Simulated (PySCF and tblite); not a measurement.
C₃H₆O, numbered as in [CH3:1][CH2:2][CH:3]=[O:4]. Free energies: PBE0-D3(BJ)/def2-TZVP on PBE0-D3(BJ)/def2-SVP structures plus GFN2-xTB thermal terms, symmetry and mirror images included. Conformers within 4 kcal/mol (GFN2-xTB free energy) were kept, 5 at most. GIAO shieldings: PBE0/pcSseg-1. Shifts are against TMS (¹H), TMS (¹³C) at the same level. Run with PySCF (density fitting) and tblite.

Torsions listed: C1–C2–C3–O4. Of a mirror pair one member is shown.

Two conformers hold nearly all the population. I: 0°; δ(H2) = 2.29 ppm. II: 130°; δ(H2) = 2.03 ppm. The average over the ensemble at 298.15 K is 2.24 ppm.

**Question.** What populations and free-energy difference follow from a two-state model?

**Answer.** p(I) = (2.24 − 2.03)/(2.29 − 2.03) = 0.81, so K = p(II)/p(I) = 0.24 and G(II) − G(I) = −RT ln K = 0.85 kcal/mol. One of the two counts twice, as a mirror pair, which this difference holds. The weights computed directly are 80.2 % and 19.8 %.

Run time: the run behind this (10 atoms in its input) needed 15 s of wall time on one thread of Arm Neoverse V2. The host was shared with other jobs, which can slow a run.
